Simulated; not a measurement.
Bonds to the group Y in adamantane-like cage (HGe)3(YGe)O6. All species are isolated molecules in the gas phase. Each species was relaxed from one start; no search for lower structures was made at this level. Strings in code marks are SMILES.

Quantity: electronic energy of homolysis of the metal–ligand bond (relaxed doublet parts, no counterpoise, zero-point or spin–orbit term), in kcal/mol. HF references are unrestricted for open shells and restricted for singlets. In def2-SVP and cc-pVDZ the basis set superposition error makes bonds too strong.

A: vinyl: adamantane-like cage (HGe)3(vinylGe)O6
B: isopropyl: adamantane-like cage (HGe)3(isopropylGe)O6
C: trifluoromethyl: adamantane-like cage (HGe)3(trifluoromethylGe)O6
D: ethyl: adamantane-like cage (HGe)3(ethylGe)O6

### Question
Order them by electronic energy of homolysis of the metal–ligand bond (relaxed doublet parts, no counterpoise, zero-point or spin–orbit term) (lowest first) at the level frozen-core MP2/def2-SVP // PBE0-D3(BJ)/def2-SVP.

### Answer
C (78.5 kcal/mol), B (89.1 kcal/mol), D (90.7 kcal/mol), A (105.6 kcal/mol)
